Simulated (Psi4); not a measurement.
# NH (imidogen): UB3LYP/6-31G(d) (spherical functions)

Aim: the vertical electron affinity of NH (imidogen) at UB3LYP/6-31G* (spherical functions), from 2 runs. 

The results are computed with Psi4 1.11.

### Step 1. Starting point

NH: 2 atoms, total charge 0, spin state triplet. SMILES: `[NH]`. The bond length is the measured one.

Bond lengths: N1–H2 1.036 Å.

### Step 2. Energy and forces at UB3LYP/6-31G(d) (spherical functions)

calc.inp

```
memory 1600 mb

molecule mol {
  0 3
  N      0.00000000     0.00000000     0.00000000
  H      0.00000000     0.00000000     1.95815311
  units bohr
  symmetry c1
}

set {
  basis                6-31G*
  reference            uks
  puream               true
  e_convergence        1e-09
  d_convergence        1e-08
  scf_type             pk
  dft_radial_points    99
  dft_spherical_points 590
  maxiter              100
}

result, w = gradient('b3lyp', return_wfn=True)
oeprop(w, 'MAYER_INDICES', 'MULLIKEN_CHARGES', 'QUADRUPOLE')
```

On the command line:

```bash
$ psi4 -n 1 calc.inp calc.out
```

calc.out:

```text
[...]
  Running in c1 symmetry.
[...]
  Nuclear repulsion =    3.574797069877748
[...]
  Multiplicity = 3
[...]
  Nalpha       = 5
  Nbeta        = 3
[...]
    Number of basis functions: 16
[...]
   @UKS iter   1:   -55.18828276230900   -4.59484e-01   1.43961e-02 DIIS/ADIIS
[...]
   @UKS iter   9:   -55.21739050749571   -8.88178e-13   2.86609e-09 DIIS
[...]
   @S^2 Observed:                2.004884366E+00
[...]
    Orbital Energies [Eh]
    ---------------------
    Alpha Occupied:
       1A    -14.400810     2A     -0.841356     3A     -0.398085
       4A     -0.329257     5A     -0.329257
    Alpha Virtual:
       6A      0.092839     7A      0.639812     8A      0.639812
       9A      0.713683    10A      0.747340    11A      0.967146
      12A      1.651918    13A      1.651918    14A      1.656418
      15A      1.656418    16A      2.223899
    Beta Occupied:
[...]
  @UKS Final Energy:   -55.21739050749571
   => Energetics <=
    Nuclear Repulsion Energy =              3.5747970698777483
    One-Electron Energy =                 -81.6582668399724696
    Two-Electron Energy =                  28.6763869908845379
    DFT Exchange-Correlation Energy =      -5.8103077282855358
    Empirical Dispersion Energy =           0.0000000000000000
    VV10 Nonlocal Energy =                  0.0000000000000000
    Total Energy =                        -55.2173905074957219
  UHF NO Occupations:
  HONO-2 :    3  A 1.9980375
  HONO-1 :    4  A 1.0000000
[...]
  -Total Gradient:
     Atom            X                  Y                   Z
    ------   -----------------  -----------------  -----------------
       1        0.000000000000    -0.000000000000     0.008573321212
       2        0.000000000000    -0.000000000000    -0.008573380957
[...]
 Multipole Moments:
 ------------------------------------------------------------------------------------
     Multipole            Electronic (a.u.)      Nuclear  (a.u.)        Total (a.u.)
 ------------------------------------------------------------------------------------
 L = 1.  Multiply by 2.5417464519 to convert [e a0] to [Debye]
 Dipole X            :         -0.0000000            0.0000000           -0.0000000
 Dipole Y            :         -0.0000000            0.0000000           -0.0000000
 Dipole Z            :         -0.2755739            0.9063969            0.6308230
 Magnitude           :                                                    0.6308230
 L = 2.  Multiply by 1.3450342976 to convert [e a0^2] to [Debye ang]
 Quadrupole XX       :         -4.5623227            0.0000000           -4.5623227
 Quadrupole XY       :          0.0000000            0.0000000            0.0000000
[...]
  Mulliken Charges: (a.u.)
   Center  Symbol    Alpha    Beta     Spin     Total
       1     N     4.68232  2.61499  2.06733 -0.29730
       2     H     0.31768  0.38501 -0.06733  0.29730
   Total alpha =  5.00000, Total beta =  3.00000, Total charge =  0.00000
  Mayer Bond Indices:
  Total Bond Index:
  Irrep: 1 Size: 2 x 2
                 1                   2
[...]
```

Wall time 5.7 s (1 thread of Intel Xeon Platinum 8259CL at 2.50GHz (Skylake/Cascade Lake), shared host); peak memory 0.27 GiB.

### Step 3. The doublet anion: a single-point energy at UB3LYP/6-31G(d) (spherical functions)

input.dat

```
memory 1.6 GB

molecule geom {
  -1 2
  N
  H 1 r2

  r2 = 1.03621
  units angstrom
  symmetry c1
}

set {
  basis                6-31G*
  reference            uks
  puream               true
  e_convergence        1e-09
  d_convergence        1e-08
  scf_type             pk
  dft_radial_points    99
  dft_spherical_points 590
  maxiter              100
}

energy('b3lyp')
```

On the command line:

```bash
$ psi4 -i input.dat -o output.dat -n 1
```

output.dat:

```text
[...]
  Running in c1 symmetry.
[...]
  Nuclear repulsion =    3.574797072687971
[...]
  Multiplicity = 2
[...]
  Nalpha       = 5
  Nbeta        = 4
[...]
    Number of basis functions: 16
[...]
   @UKS iter   1:   -54.95296743755979   -2.24168e-01   4.12224e-02 DIIS/ADIIS
[...]
   @UKS iter  11:   -55.17232430087975   -3.55271e-14   9.25250e-10 DIIS
[...]
   @S^2 Observed:                7.519490644E-01
[...]
    Orbital Energies [Eh]
    ---------------------
    Alpha Occupied:
       1A    -13.915778     2A     -0.378425     3A      0.025235
       4A      0.109177     5A      0.167872
    Alpha Virtual:
       6A      0.415542     7A      1.028479     8A      1.072179
       9A      1.084324    10A      1.141152    11A      1.365813
      12A      2.084676    13A      2.131453    14A      2.136875
      15A      2.136987    16A      2.659097
    Beta Occupied:
[...]
  @UKS Final Energy:   -55.17232430087975
   => Energetics <=
    Nuclear Repulsion Energy =              3.5747970726879710
    One-Electron Energy =                 -85.1438159863305373
    Two-Electron Energy =                  32.4641857210792182
    DFT Exchange-Correlation Energy =      -6.0674911083164025
    Empirical Dispersion Energy =           0.0000000000000000
    VV10 Nonlocal Energy =                  0.0000000000000000
    Total Energy =                        -55.1723243008797510
  UHF NO Occupations:
  HONO-2 :    3  A 1.9998024
  HONO-1 :    4  A 1.9992876
[...]
 Multipole Moments:
 ------------------------------------------------------------------------------------
     Multipole            Electronic (a.u.)      Nuclear  (a.u.)        Total (a.u.)
 ------------------------------------------------------------------------------------
 L = 1.  Multiply by 2.5417464519 to convert [e a0] to [Debye]
 Dipole X            :          0.0000000            0.0000000            0.0000000
 Dipole Y            :          0.0000000            0.0000000            0.0000000
 Dipole Z            :         -0.5339563            0.9063969            0.3724407
 Magnitude           :                                                    0.3724407
[...]
```

Run time: 6.6 s. Hardware: 1 thread of Intel Xeon Platinum 8259CL at 2.50GHz (Skylake/Cascade Lake), shared host; peak memory 0.26 GiB.

### Step 4. Summary of results

Level: UB3LYP/6-31G* (spherical functions).

```
                                         quantity         value
                         triplet NH: total energy  -55.21739 Eh
                        triplet NH: dipole moment        1.60 D
   triplet NH: HOMO energy (highest over α and β)      -8.96 eV
    triplet NH: LUMO energy (lowest over α and β)      -2.57 eV
                                 triplet NH: ⟨S²⟩         2.005
             triplet NH: largest force on an atom    0.441 eV/Å
                      doublet anion: total energy  -55.17232 Eh
doublet anion: HOMO energy (highest over α and β)       5.10 eV
 doublet anion: LUMO energy (lowest over α and β)       8.27 eV
                              doublet anion: ⟨S²⟩         0.752
vertical electron affinity (to the doublet anion)     -1.226 eV
```

**Reading.** The anion lies 1.23 eV (118 kJ/mol) above the neutral: the electron isn't bound at this level, and such a value depends on the basis. Without diffuse functions anions come out too high. The largest force (triplet NH) is 0.44 eV/Å: the shape isn't a stationary point for this species at this level. The HOMO (doublet anion) lies at positive energy, 5.10 eV, from the functional's self-interaction, a short basis or an electron that isn't bound; only total energies against the neutral tell.
